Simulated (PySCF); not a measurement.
Gas-phase reaction: CH₃OCH₃ + C₄H₈ (1-butene) → C₄H₁₀ (isobutane) + CH₃CHO (ethanal)

Method: PySCF energies (xtb for GFN2) plus ideal-gas RRHO corrections (1 bar). 'Table' is the NASA 1993 thermochemical table (part measured, part estimated). S°(298 K) at PBE0/def2-TZVP differs from the NASA 1993 table for C₄H₈ (1-butene) (-15 J/mol/K); whether the harmonic model or the table's entry is off was not settled. † marks an energy on the PBE0/def2-TZVP geometry and frequencies; other levels use their own. MP2 freezes the core. 6-31G* has spherical d functions here. All species are closed-shell singlets. MP2 isn't extrapolated to the basis-set limit; its ΔH°(298 K) is -141.4 kJ in def2-SVP and -124.9 kJ in def2-TZVPP. The harmonic model lacks anharmonicity and excited electronic states, which grow with temperature; levels with a mode under 35 cm⁻¹ are left out. Internal rotation in CH₃OCH₃, C₄H₈ (1-butene), C₄H₁₀ (isobutane), CH₃CHO (ethanal) is treated as a harmonic vibration of one conformer, which makes the entropy rough.

```json
[
 {"level": "table", "ΔH°(298 K), kJ": "-116.5", "minus table": "-", "ΔG°(1600 K), kJ": "-95.7"},
 {"level": "GFN2-xTB", "ΔH°(298 K), kJ": "-78.8", "minus table": "37.7", "ΔG°(1600 K), kJ": "-74.6"},
 {"level": "HF/6-31G*", "ΔH°(298 K), kJ": "-123.7", "minus table": "-7.2", "ΔG°(1600 K), kJ": "-122.9"},
 {"level": "HF/def2-TZVP†", "ΔH°(298 K), kJ": "-112.5", "minus table": "4.0", "ΔG°(1600 K), kJ": "-112.7"},
 {"level": "MP2/def2-TZVPP†", "ΔH°(298 K), kJ": "-124.9", "minus table": "-8.4", "ΔG°(1600 K), kJ": "-125.1"},
 {"level": "PBE/def2-SVP", "ΔH°(298 K), kJ": "-121.6", "minus table": "-5.1", "ΔG°(1600 K), kJ": "-122.5"},
 {"level": "PBE/def2-TZVP†", "ΔH°(298 K), kJ": "-118.6", "minus table": "-2.1", "ΔG°(1600 K), kJ": "-118.8"},
 {"level": "ωB97M-V/def2-TZVP†", "ΔH°(298 K), kJ": "-118.5", "minus table": "-2.0", "ΔG°(1600 K), kJ": "-118.7"},
 {"level": "ωB97X-V/def2-TZVP†", "ΔH°(298 K), kJ": "-120.8", "minus table": "-4.3", "ΔG°(1600 K), kJ": "-121.0"}
]
```
